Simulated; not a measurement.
What a trial cell of P₂S₃ relaxes into

Method: DFT PBE, scalar-relativistic, plane waves, PAW. Cutoff 420 eV, Γ-centred k mesh, Gaussian smearing, no spin polarisation in the final step.

The start puts P₂S₃ on the corundum structure type (R-3c, No. 167), with P in place of Al, S in place of O, at a guessed volume.

```
P S
1.0
     3.45799    1.99647    6.29406
    -3.45799    1.99647    6.29406
     0.00000   -3.99294    6.29406
P S
4 6
Cartesian
  0.0000 0.0000 16.0910
  0.0000 0.0000 12.2322
  0.0000 0.0000 2.7912
  0.0000 0.0000 6.6499
  -1.3400 -1.9965 7.8676
  2.3990 -0.1622 7.8676
  -1.0590 2.1587 7.8676
  1.3400 1.9965 11.0146
  -2.3990 0.1622 11.0146
  1.0590 -2.1587 11.0146
```

Cell and atoms relax at zero pressure; the relaxation can't lower the symmetry of the start. After a coarse first stage the cell is made exact in the group found at 0.06 Å.

Energies over the elements count from the elements' standard structures at the same level, with no empirical corrections.

(1) Which crystal results?

(2) What are its volume, energy, density and gap?

Results:

(1) It keeps R-3c (No. 167), but not the shape of the type it started on. Conventional cell: a = 7.747 Å, c = 17.855 Å. Around P lie 3 S at 2.20 Å and 1 P at 2.51 Å; S has 2 P at 2.20 Å.

```
P S
1.0
     3.87331    2.23626    5.95183
    -3.87331    2.23626    5.95183
     0.00000   -4.47251    5.95183
P S
4 6
Direct
  0.82030 0.82030 0.82030
  0.67970 0.67970 0.67970
  0.17970 0.17970 0.17970
  0.32030 0.32030 0.32030
  0.98324 0.51676 0.75000
  0.75000 0.98324 0.51676
  0.51676 0.75000 0.98324
  0.01676 0.48324 0.25000
  0.25000 0.01676 0.48324
  0.48324 0.25000 0.01676
```

(2) The volume per atom is 30.9 Å³. The density is 1.7 g/cm³ and the energy over the elements is 0.058 eV/atom. The gap on the 6×6×6 mesh is 1.99 eV.

The final run used a 6×6×6 mesh on its 10-atom cell and 0.02 eV smearing. No dispersion correction is applied, so the spacing between layers, chains or molecules is poorly fixed, and with it the volume and density. Symmetry constrained the relaxation, so the result can be a saddle point.

Time and hardware: 5 timed runs behind this (inputs of 4 to 32 atoms) needed 5.6 s to 5.8 min of wall time each (median 25 s), on 1 to 10 threads of Intel Xeon Platinum 8259CL (Skylake/Cascade Lake), where recorded. Among them: PBE single point, 9.1 s on one thread; PBE cell relaxation (2 runs), 2.6 to 5.8 min each on one thread. Launch command of the longest: `dft run input.yaml --threads 1 --pin off --max-ram 2560MiB --backend cpu --events-out ev --progress --plain --runs-dir out`. The times give a sense of scale, and aren't a controlled comparison. Some hosts were shared with other jobs. The program was a development build.
